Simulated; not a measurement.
# A rate constant, worked out

An elementary step of CH3FO2, singlet (CH₂O₂ ([O][CH][OH]) + HF → CH₂O₂ ([O][CH][OH]) + HF; H–O, H–F broken or loosened, H–F, O–H formed or tightened). The start structure is the complex of the reactants, bound by 0.47 eV, and the electronic barrier above it is 0.468 eV by CCSD(T) at an estimated basis limit (MP2 extrapolated from triple and quadruple zeta, plus CCSD(T) − MP2 in triple zeta). Basis: def2-TZVPP and def2-QZVPP; cores frozen in the correlated methods. Extrapolation: Hartree–Fock as exp(−7.88 √X), correlation as X^−2.97. Harmonic wavenumbers at PBE0-D4/def2-TZVP, in cm⁻¹:

Start: 183, 215, 296, 701, 765, 904, 975, 1078, 1243, 1394, 1435, 1785, 3104, 3301, 3535.

Saddle: 1153i, 333, 552, 647, 870, 1076, 1150, 1313, 1367, 1408, 1691, 1756, 1785, 2019, 3153.

Question: Work out the transition-state-theory rate constant at 500 K from these numbers alone (harmonic vibrations; rotation, path degeneracy and anharmonicity left out), and the Wigner tunnelling factor. Use 1 cm⁻¹ = 1.2398 × 10⁻⁴ eV and k_B = 8.617 × 10⁻⁵ eV/K.

Answer: Zero-point energies, half the sums: start 20914/2 cm⁻¹ = 1.2965 eV; saddle, real modes only, 19120/2 cm⁻¹ = 1.1853 eV.
Barrier with zero-point energy: 0.468 + 1.1853 − 1.2965 = 0.3568 eV.
k_BT = 0.04309 eV, so the barrier is 8.28 k_BT.
Vibrational partition functions from the zero-point level, ln q = −Σ ln(1 − exp(−hν/k_BT)): start 2.737, saddle 1.134.
k = (k_BT/h) exp(ln q‡ − ln q) exp(−E0/k_BT), with log₁₀(k_BT/h in s⁻¹) = 13.02: log₁₀ k = 13.02 + (-1.603 − 8.28)/2.3026 = 8.73, so k ≈ 5 × 10^(8) s⁻¹.
Wigner factor: 1 + (hν‡/k_BT)²/24 = 1 + (3.32)²/24 = 1.46. A change of 1 kcal/mol (0.043 eV) in the barrier would change k by a factor of 2.7 at this temperature.

The T1 diagnostic stays at or below 0.017.

Labels in which every atom is bracketed show which atoms are joined, not bond orders.

For scale, one of the runs: CCSD(T)/def2-TZVPP, 166 basis functions, launched by `dft run in.yaml --threads 2 --pin off --events-out ev --progress --plain --max-ram 4352MiB`. Time: 49 s of wall clock on 2 CPU threads of an Arm Neoverse V1; the host was shared. Peak host memory: 1.5 GiB.
